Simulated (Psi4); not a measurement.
# SiS (SMILES [Si-]#[S+]) at SCAN/may-cc-pVTZ (sweep point 7)

What is the vertical ionisation energy of SiS at SCAN/may-cc-pVTZ (sweep point 7)? 

Program for the calculation: Psi4 1.11.

## 1. Starting point

SiS has 2 atoms, charge 0, and is taken as a singlet. As SMILES, `[Si-]#[S+]`. The bond length is the measured one.

Bond lengths: Si1–S2 1.929 Å.

## 2. The energy at SCAN/may-cc-pVTZ (sweep point 7)

input.inp reads:

```
memory 1600 MB

molecule {
  0 1
  Si     0.000000     0.000000     0.000000
  S      0.000000     0.000000     1.929321
  symmetry c1
}

set basis may-cc-pVTZ
set puream true
set scf_type pk
set dft_radial_points 99
set dft_spherical_points 590

energy("scan")
```

Run with:

```sh
$ psi4 input.inp input.out -n 1
```

input.out:

```text
[...]
  Running in c1 symmetry.
[...]
  Nuclear repulsion =   61.439073741528752
[...]
  Multiplicity = 1
[...]
  Nalpha       = 15
  Nbeta        = 15
[...]
    Number of basis functions: 76
[...]
   @RKS iter   1:  -687.64720403269644   -2.19729e-01   6.40377e-03 ADIIS/DIIS
[...]
   @RKS iter   8:  -687.76564265705247   -4.49996e-07   9.04590e-07 DIIS
[...]
    Orbital Energies [Eh]
    ---------------------
    Doubly Occupied:
       1A    -88.543330     2A    -65.906751     3A     -7.855385
       4A     -5.798050     5A     -5.798050     6A     -5.796869
       7A     -5.251886     8A     -3.597005     9A     -3.597005
      10A     -3.590393    11A     -0.681687    12A     -0.411960
      13A     -0.275273    14A     -0.275273    15A     -0.266082
[...]
  @RKS Final Energy:  -687.76564265705247
   => Energetics <=
    Nuclear Repulsion Energy =             61.4390737415287518
    One-Electron Energy =               -1073.5825320086014472
    Two-Electron Energy =                 370.9733882004236420
    DFT Exchange-Correlation Energy =     -46.5955725904033997
    Empirical Dispersion Energy =           0.0000000000000000
    VV10 Nonlocal Energy =                  0.0000000000000000
    Total Energy =                       -687.7656426570524673
[...]
 Multipole Moments:
 ------------------------------------------------------------------------------------
     Multipole            Electronic (a.u.)      Nuclear  (a.u.)        Total (a.u.)
 ------------------------------------------------------------------------------------
 L = 1.  Multiply by 2.5417464519 to convert [e a0] to [Debye]
 Dipole X            :         -0.0000000            0.0000000           -0.0000000
 Dipole Y            :          0.0000000            0.0000000            0.0000000
 Dipole Z            :         -0.6472368            0.0013275           -0.6459093
 Magnitude           :                                                    0.6459093
[...]
```

Run time: 9.6 s. Hardware: 1 thread of Intel Xeon Platinum 8375C at 2.90GHz (Ice Lake), shared host; peak memory 1.1 GiB.

## 3. The doublet cation, same level

job.inp reads:

```
memory 1.6 GB

molecule {
  1 2
  Si     0.000000     0.000000     0.000000
  S      0.000000     0.000000     1.929321
  symmetry c1
}

set basis may-cc-pVTZ
set reference uks
set puream true
set scf_type pk
set dft_radial_points 99
set dft_spherical_points 590
set maxiter 150

energy('scan')
```

Run with:

```sh
$ psi4 job.inp job.out -n 1
```

job.out:

```text
[...]
  Running in c1 symmetry.
[...]
  Nuclear repulsion =   61.439073741528752
[...]
  Multiplicity = 2
[...]
  Nalpha       = 15
  Nbeta        = 14
[...]
    Number of basis functions: 76
[...]
   @UKS iter   1:  -687.28818630373598    1.39289e-01   5.47514e-03 ADIIS/DIIS
[...]
   @UKS iter  10:  -687.38533862671352   -3.97860e-07   6.95982e-07 DIIS
[...]
   @S^2 Observed:                7.637827732E-01
[...]
    Orbital Energies [Eh]
    ---------------------
    Alpha Occupied:
       1A    -88.843446     2A    -66.230799     3A     -8.149583
       4A     -6.099584     5A     -6.089888     6A     -6.089888
       7A     -5.570532     8A     -3.914593     9A     -3.914593
      10A     -3.914593    11A     -0.965148    12A     -0.700809
      13A     -0.569342    14A     -0.531893    15A     -0.531893
    Alpha Virtual:
      16A     -0.373937    17A     -0.373937    18A     -0.215414
      19A     -0.140206    20A     -0.093024    21A     -0.093024
      22A     -0.074036    23A     -0.072336    24A     -0.062787
      25A     -0.062726    26A     -0.050970    27A     -0.050970
[...]
  @UKS Final Energy:  -687.38533862671352
   => Energetics <=
    Nuclear Repulsion Energy =             61.4390737415287518
    One-Electron Energy =               -1064.7399240108495633
    Two-Electron Energy =                 362.2244083827082477
    DFT Exchange-Correlation Energy =     -46.3088967401010265
    Empirical Dispersion Energy =           0.0000000000000000
    VV10 Nonlocal Energy =                  0.0000000000000000
    Total Energy =                       -687.3853386267135193
[...]
 Multipole Moments:
 ------------------------------------------------------------------------------------
     Multipole            Electronic (a.u.)      Nuclear  (a.u.)        Total (a.u.)
 ------------------------------------------------------------------------------------
 L = 1.  Multiply by 2.5417464519 to convert [e a0] to [Debye]
 Dipole X            :          0.0000000            0.0000000            0.0000000
 Dipole Y            :         -0.0000000            0.0000000           -0.0000000
 Dipole Z            :         -1.4001571            0.0013275           -1.3988296
 Magnitude           :                                                    1.3988296
[...]
```

It took 14 s on 1 thread of Intel Xeon Platinum 8375C at 2.90GHz (Ice Lake), shared host; peak memory 1.1 GiB.

## 4. Results

Level: SCAN/may-cc-pVTZ (sweep point 7).

| quantity | value |
| --- | --- |
| singlet SiS: total energy | -687.76564 Eh |
| singlet SiS: dipole moment | 1.64 D |
| singlet SiS: HOMO energy | -7.24 eV |
| singlet SiS: LUMO energy | -3.06 eV |
| singlet SiS: HOMO–LUMO gap | 4.18 eV |
| doublet cation: total energy | -687.38534 Eh |
| doublet cation: HOMO energy (highest over α and β) | -14.38 eV |
| doublet cation: LUMO energy (lowest over α and β) | -13.30 eV |
| doublet cation: ⟨S²⟩ | 0.764 |
| vertical ionisation energy (to the doublet cation) | 10.349 eV |

What this shows: The vertical ionisation energy comes to 10.35 eV (998 kJ/mol). −ε(HOMO) before ionisation, 7.24 eV, is 3.11 eV below this ionisation energy.
